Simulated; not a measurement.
# How the elastic constant C13 of wurtzite CdSe moves with the method

No measured value is used here.

```json
[
 {"level (code)": "LDA", "value (GPa)": "31.9"},
 {"level (code)": "PBE", "value (GPa)": "43.9"},
 {"level (code)": "PBEsol", "value (GPa)": "37.0"},
 {"level (code)": "r²SCAN", "value (GPa)": "43.4"}
]
```

Values are at the measured cell, not at each level's own equilibrium cell, so they include the effect of residual stress: LDA is under about 2 GPa of tension, PBE under about 3 GPa and r²SCAN under about 1 GPa of compression, and PBEsol is nearly stress-free. The order need not hold at the levels' own cells. Cutoffs differ between the levels. The program's density-functional and Hartree–Fock values are scalar-relativistic unless marked +SOC, with PAW data made under PBE.

The program is an electronic-structure code.
